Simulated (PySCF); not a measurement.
# H2O: NMR shifts at several levels of theory

How much do the NMR shifts of H2O (`O`) depend on the level of theory, and what does each level cost?

Computed with PySCF 2.14.0, with density-fitted response routines of our own, on a single molecule in the gas phase. Atoms count from 0, in the outputs and in this text.

## (1) The starting structure

3 atoms, charge 0, multiplicity 1; geometry from: GFN2-xTB.

Bonds of the start (Å): O0–H1 0.96, O0–H2 0.96.

## (2) Shielding tensors: mPW1PW91/IGLO-III

Job settings and geometry (Å):

```
{"job": {"kind": "nmr", "xc": "mPW1PW91", "basis": "IGLO-III", "pop": false}, "charge": 0, "multiplicity": 1}
O      0.004291     0.378521    -0.002555
H     -0.768585    -0.189524    -0.011120
H      0.775774    -0.191535     0.001121
```

Level: GIAO mPW1PW91/IGLO-III NMR shielding, non-relativistic, gas phase.

On the command line:

```bash
$ OMP_NUM_THREADS=1 python probes_run.py task.json out
```

The driver reads the jobs from task.json and runs them one after another.

Output:

```text
coarse grid: 2328 points
cycle   1  E = -76.3648895175  dE = -2.695e-03  |g| = 6.777e-01  |ddm| = 7.977e-01
cycle   2  E = -76.2600833130  dE =  1.048e-01  |g| = 1.030e+00  |ddm| = 6.663e-01
cycle   3  E = -76.4457663243  dE = -1.857e-01  |g| = 2.771e-02  |ddm| = 4.070e-01
cycle   4  E = -76.4458967504  dE = -1.304e-04  |g| = 5.515e-03  |ddm| = 1.121e-02
cycle   5  E = -76.4459007600  dE = -4.010e-06  |g| = 6.630e-04  |ddm| = 1.739e-03
final grid: 21952 points
cycle   6  E = -76.4460833006  dE = -2.777e-05  |g| = 1.380e-03  |ddm| = 1.217e-02
cycle   7  E = -76.4460833775  dE = -7.681e-08  |g| = 7.104e-04  |ddm| = 7.406e-04
cycle   8  E = -76.4460834145  dE = -3.707e-08  |g| = 5.056e-04  |ddm| = 3.942e-04
cycle   9  E = -76.4460834556  dE = -4.113e-08  |g| = 1.871e-05  |ddm| = 1.686e-04
cycle  10  E = -76.4460834557  dE = -5.943e-11  |g| = 3.372e-06  |ddm| = 8.836e-06
converged SCF energy = -76.4460834557

GIAO shielding tensors (ppm)
atom      isotropic    diamagn.    paramagn.     s11        s22        s33       span
  0 O      327.818     384.950     -57.131    299.728    321.234    362.493     62.764
  1 H       31.209      30.179       1.030     24.058     25.493     44.077     20.019
  2 H       31.208      30.176       1.032     24.057     25.492     44.075     20.018
```

It took 0.5 s on 1 thread, shared host.

The references, computed at this level on geometries of the same kind, shield at (ppm): ¹H TMS 31.89, ¹⁷O H2O 327.8. Their shielding less the atom's gives the shift. The references are single molecules in the gas phase, so shifts against H2O, NH3, PH3, H3PO4 or CFCl3 are not on the usual liquid scales and can be off by tens of ppm. This molecule is itself the reference for ¹⁷O, where its shift is zero by definition. Atoms listed in one row are averaged.

```tsv
atoms	environment	σ (ppm)	δ (ppm)
H1, H2	hydrogen on an oxygen	31.21	0.68
O0	oxygen bonded to 2 H	327.8	0.0
```

## (3) Nuclear shieldings: WP04/IGLO-III

Job settings and geometry (Å):

```
{"job": {"kind": "nmr", "xc": "WP04", "basis": "IGLO-III", "pop": false}, "charge": 0, "multiplicity": 1}
O      0.004291     0.378521    -0.002555
H     -0.768585    -0.189524    -0.011120
H      0.775774    -0.191535     0.001121
```

Level: GIAO WP04/IGLO-III NMR shielding, non-relativistic, gas phase.

Output:

```text
coarse grid: 2328 points
cycle   1  E = -77.8417632454  dE =  7.193e-02  |g| = 9.921e-01  |ddm| = 8.259e-01
cycle   2  E = -77.4986085288  dE =  3.432e-01  |g| = 1.657e+00  |ddm| = 1.008e+00
cycle   3  E = -78.0020448754  dE = -5.034e-01  |g| = 7.102e-02  |ddm| = 7.227e-01
cycle   4  E = -78.0030936931  dE = -1.049e-03  |g| = 8.449e-03  |ddm| = 3.385e-02
cycle   5  E = -78.0031031600  dE = -9.467e-06  |g| = 1.769e-03  |ddm| = 2.395e-03
final grid: 21952 points
cycle   6  E = -78.0033671341  dE = -4.734e-05  |g| = 1.754e-03  |ddm| = 2.035e-02
cycle   7  E = -78.0033673299  dE = -1.957e-07  |g| = 6.259e-04  |ddm| = 8.433e-04
cycle   8  E = -78.0033673346  dE = -4.732e-09  |g| = 5.789e-04  |ddm| = 3.676e-04
cycle   9  E = -78.0033673865  dE = -5.188e-08  |g| = 6.944e-05  |ddm| = 2.049e-04
cycle  10  E = -78.0033673873  dE = -7.711e-10  |g| = 6.059e-06  |ddm| = 2.678e-05
converged SCF energy = -78.0033673873

GIAO shielding tensors (ppm)
atom      isotropic    diamagn.    paramagn.     s11        s22        s33       span
  0 O      316.610     388.456     -71.846    286.171    306.691    356.967     70.796
  1 H       31.313      30.210       1.102     24.354     26.033     43.550     19.196
  2 H       31.311      30.207       1.105     24.353     26.033     43.548     19.194
```

It took 0.4 s on 1 thread, shared host.

In short: δ O0 0.0, H1 0.92 ppm (means over like atoms).

## (4) Shielding tensors: B97-2/IGLO-III

Job settings and geometry (Å):

```
{"job": {"kind": "nmr", "xc": "B97-2", "basis": "IGLO-III", "pop": false}, "charge": 0, "multiplicity": 1}
O      0.004291     0.378521    -0.002555
H     -0.768585    -0.189524    -0.011120
H      0.775774    -0.191535     0.001121
```

With the program's defaults for keys left out, this is: GIAO B97-2/IGLO-III NMR shielding, non-relativistic, gas phase.

Output:

```text
coarse grid: 2328 points
cycle   1  E = -76.3527337129  dE =  4.619e-03  |g| = 6.906e-01  |ddm| = 8.015e-01
cycle   2  E = -76.2306704259  dE =  1.221e-01  |g| = 1.077e+00  |ddm| = 6.955e-01
cycle   3  E = -76.4374440798  dE = -2.068e-01  |g| = 2.769e-02  |ddm| = 4.363e-01
cycle   4  E = -76.4375779023  dE = -1.338e-04  |g| = 6.190e-03  |ddm| = 1.248e-02
cycle   5  E = -76.4375828133  dE = -4.911e-06  |g| = 8.062e-04  |ddm| = 1.922e-03
final grid: 21952 points
cycle   6  E = -76.4404756572  dE = -3.881e-05  |g| = 1.684e-03  |ddm| = 1.476e-02
cycle   7  E = -76.4404757028  dE = -4.558e-08  |g| = 7.216e-04  |ddm| = 6.927e-04
cycle   8  E = -76.4404757183  dE = -1.559e-08  |g| = 6.252e-04  |ddm| = 4.415e-04
cycle   9  E = -76.4404757820  dE = -6.366e-08  |g| = 1.949e-05  |ddm| = 2.165e-04
cycle  10  E = -76.4404757821  dE = -6.015e-11  |g| = 2.726e-06  |ddm| = 7.502e-06
converged SCF energy = -76.4404757821

GIAO shielding tensors (ppm)
atom      isotropic    diamagn.    paramagn.     s11        s22        s33       span
  0 O      326.813     384.847     -58.034    298.430    320.502    361.509     63.079
  1 H       31.285      30.224       1.061     24.163     25.630     44.063     19.899
  2 H       31.284      30.221       1.063     24.162     25.629     44.061     19.898
```

Wall time 0.5 s (1 thread, shared host).

This run: δ O0 0.0, H1 0.67 ppm (means over like atoms).

## (5) Nuclear shieldings: BHandHLYP/IGLO-III

Job settings and geometry (Å):

```
{"job": {"kind": "nmr", "xc": "BHandHLYP", "basis": "IGLO-III", "pop": false}, "charge": 0, "multiplicity": 1}
O      0.004291     0.378521    -0.002555
H     -0.768585    -0.189524    -0.011120
H      0.775774    -0.191535     0.001121
```

With the program's defaults for keys left out, this is: GIAO BHandHLYP/IGLO-III NMR shielding, non-relativistic, gas phase.

Output:

```text
coarse grid: 2328 points
cycle   1  E = -76.3625905823  dE = -5.293e-02  |g| = 5.916e-01  |ddm| = 7.924e-01
cycle   2  E = -76.3449400224  dE =  1.765e-02  |g| = 6.924e-01  |ddm| = 4.882e-01
cycle   3  E = -76.4248214407  dE = -7.988e-02  |g| = 2.351e-02  |ddm| = 2.474e-01
cycle   4  E = -76.4249134870  dE = -9.205e-05  |g| = 3.855e-03  |ddm| = 9.960e-03
cycle   5  E = -76.4249163393  dE = -2.852e-06  |g| = 4.501e-04  |ddm| = 2.775e-03
final grid: 21952 points
cycle   6  E = -76.4249742103  dE = -1.171e-05  |g| = 1.512e-03  |ddm| = 1.519e-02
cycle   7  E = -76.4249743075  dE = -9.723e-08  |g| = 1.502e-03  |ddm| = 1.266e-03
cycle   8  E = -76.4249746562  dE = -3.487e-07  |g| = 1.470e-04  |ddm| = 5.472e-04
cycle   9  E = -76.4249746630  dE = -6.744e-09  |g| = 1.506e-05  |ddm| = 1.254e-04
cycle  10  E = -76.4249746631  dE = -1.321e-10  |g| = 2.853e-06  |ddm| = 1.935e-05
converged SCF energy = -76.4249746631

GIAO shielding tensors (ppm)
atom      isotropic    diamagn.    paramagn.     s11        s22        s33       span
  0 O      327.319     384.083     -56.764    300.228    318.708    363.022     62.793
  1 H       30.980      30.004       0.976     23.749     25.151     44.040     20.290
  2 H       30.979      30.001       0.977     23.748     25.150     44.038     20.289
```

It took 0.4 s on 1 thread, shared host.

This run: δ O0 0.0, H1 1.07 ppm (means over like atoms).

## (6) Shielding tensors: CAM-B3LYP/IGLO-III

Job settings and geometry (Å):

```
{"job": {"kind": "nmr", "xc": "CAM-B3LYP", "basis": "IGLO-III", "pop": false}, "charge": 0, "multiplicity": 1}
O      0.004291     0.378521    -0.002555
H     -0.768585    -0.189524    -0.011120
H      0.775774    -0.191535     0.001121
```

With the program's defaults for keys left out, this is: GIAO CAM-B3LYP/IGLO-III NMR shielding, non-relativistic, gas phase.

Output:

```text
coarse grid: 2328 points
cycle   1  E = -76.3660778874  dE = -3.990e-02  |g| = 6.545e-01  |ddm| = 7.955e-01
cycle   2  E = -76.3223391146  dE =  4.374e-02  |g| = 8.531e-01  |ddm| = 5.568e-01
cycle   3  E = -76.4411961454  dE = -1.189e-01  |g| = 2.762e-02  |ddm| = 2.939e-01
cycle   4  E = -76.4413060573  dE = -1.099e-04  |g| = 4.348e-03  |ddm| = 1.186e-02
cycle   5  E = -76.4413093246  dE = -3.267e-06  |g| = 7.536e-04  |ddm| = 3.793e-03
final grid: 21952 points
cycle   6  E = -76.4416743385  dE = -2.058e-05  |g| = 1.923e-03  |ddm| = 1.588e-02
cycle   7  E = -76.4416742451  dE =  9.340e-08  |g| = 2.173e-03  |ddm| = 1.487e-03
cycle   8  E = -76.4416749562  dE = -7.111e-07  |g| = 1.522e-04  |ddm| = 7.405e-04
cycle   9  E = -76.4416749621  dE = -5.865e-09  |g| = 1.936e-05  |ddm| = 1.320e-04
cycle  10  E = -76.4416749622  dE = -1.592e-10  |g| = 3.954e-06  |ddm| = 2.785e-05
converged SCF energy = -76.4416749622

GIAO shielding tensors (ppm)
atom      isotropic    diamagn.    paramagn.     s11        s22        s33       span
  0 O      330.015     383.849     -53.834    302.426    323.210    364.408     61.982
  1 H       31.092      30.090       1.003     23.933     25.329     44.014     20.081
  2 H       31.091      30.087       1.004     23.932     25.328     44.012     20.080
```

Wall time 0.5 s (1 thread, shared host).

In short: δ O0 0.0, H1 0.86 ppm (means over like atoms).

## (7) NMR shieldings: wB97X-D/IGLO-III

Job settings and geometry (Å):

```
{"job": {"kind": "nmr", "xc": "wB97X-D", "basis": "IGLO-III", "pop": false}, "charge": 0, "multiplicity": 1}
O      0.004291     0.378521    -0.002555
H     -0.768585    -0.189524    -0.011120
H      0.775774    -0.191535     0.001121
```

Level: GIAO wB97X-D/IGLO-III NMR shielding, non-relativistic, gas phase.

Output:

```text
coarse grid: 2328 points
cycle   1  E = -76.3722930793  dE = -5.935e-02  |g| = 6.443e-01  |ddm| = 8.031e-01
cycle   2  E = -76.3584036205  dE =  1.389e-02  |g| = 7.432e-01  |ddm| = 4.735e-01
cycle   3  E = -76.4452696537  dE = -8.687e-02  |g| = 2.668e-02  |ddm| = 2.212e-01
cycle   4  E = -76.4453730033  dE = -1.033e-04  |g| = 5.701e-03  |ddm| = 1.832e-02
cycle   5  E = -76.4453803790  dE = -7.376e-06  |g| = 9.837e-04  |ddm| = 9.031e-03
final grid: 21952 points
cycle   6  E = -76.4438662987  dE = -2.505e-05  |g| = 2.916e-03  |ddm| = 1.254e-02
cycle   7  E = -76.4438664909  dE = -1.922e-07  |g| = 2.861e-03  |ddm| = 2.488e-03
cycle   8  E = -76.4438677091  dE = -1.218e-06  |g| = 2.836e-04  |ddm| = 8.296e-04
cycle   9  E = -76.4438677319  dE = -2.287e-08  |g| = 4.760e-05  |ddm| = 2.341e-04
cycle  10  E = -76.4438677331  dE = -1.139e-09  |g| = 7.993e-06  |ddm| = 6.451e-05
cycle  11  E = -76.4438677331  dE = -4.310e-11  |g| = 1.406e-06  |ddm| = 1.708e-05
converged SCF energy = -76.4438677331

GIAO shielding tensors (ppm)
atom      isotropic    diamagn.    paramagn.     s11        s22        s33       span
  0 O      327.823     385.145     -57.321    299.573    320.537    363.360     63.787
  1 H       31.226      30.247       0.980     24.086     25.521     44.072     19.986
  2 H       31.225      30.243       0.982     24.085     25.520     44.070     19.985
```

Wall time 0.5 s (1 thread, shared host).

In short: δ O0 0.0, H1 0.73 ppm (means over like atoms).

(Continued in part 2 of 2.)
